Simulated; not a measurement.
Zero-point energy: PBE against PBE0 for 8 period-3 main-group species (kcal/mol; each level at its own relaxed geometries; where no basis is named, def2-TZVP; DFT functionals carry a dispersion term only where D3 is named).

| species | quantity | PBE | PBE0 | PBE − PBE0 |
|---|---|---|---|---|
| Si(Me)4 (SMILES C[Si](C)(C)C), singlet | harmonic zero-point energy | 89.79 | 92.30 | -2.51 |
| Si(OH)4 (SMILES O[Si](O)(O)O), singlet | harmonic zero-point energy | 35.18 | 36.53 | -1.34 |
| F2H2O2Si (SMILES O[Si](O)(F)F), singlet | harmonic zero-point energy | 21.20 | 22.02 | -0.82 |
| Si(Me)Cl3, singlet | harmonic zero-point energy | 25.90 | 26.68 | -0.78 |
| Al(Me)F2, singlet | harmonic zero-point energy | 24.82 | 25.55 | -0.73 |
| SiF4, singlet | harmonic zero-point energy | 7.58 | 7.94 | -0.36 |
| AlF3, singlet | harmonic zero-point energy | 4.67 | 4.87 | -0.21 |
| SiCl2, singlet | harmonic zero-point energy | 1.68 | 1.76 | -0.08 |

Over these rows PBE lies above PBE0 in 0 and below it in 8. Mean signed difference -0.85 kcal/mol (median -0.76), mean absolute 0.85 kcal/mol. Range: -2.51 (Si(Me)4 (SMILES C[Si](C)(C)C), singlet) to -0.08 (SiCl2, singlet); the mean absolute value is 3.1 % of the mean PBE0 value.

PBE0 is itself an approximate functional, so these are differences between two approximations. How the rows were picked: each rests on the lowest structure that PBE0 found for a species, here main-group singlets alone, and only if it has the bonds drawn (isomer and cluster sets apart). 48 such values of this class stand on points that pass the checks (modes over 15 cm⁻¹, clear bonding, no singlet with degenerate open orbitals and, where defined, T1 under 0.022 for singlets or 0.03 for open shells and <S²> within 0.1 of the pure value); species with a large T1 in CCSD(T) are not taken. For 45 of them PBE reaches like points (same bonds, angles within 12°, torsions within 30°, angle sums at three-coordinate atoms within 8°) that pass too; the other 3 are left out, so the spread may be understated. These 8, one a species, are a random draw from those not tabulated elsewhere. Differences are taken before rounding.
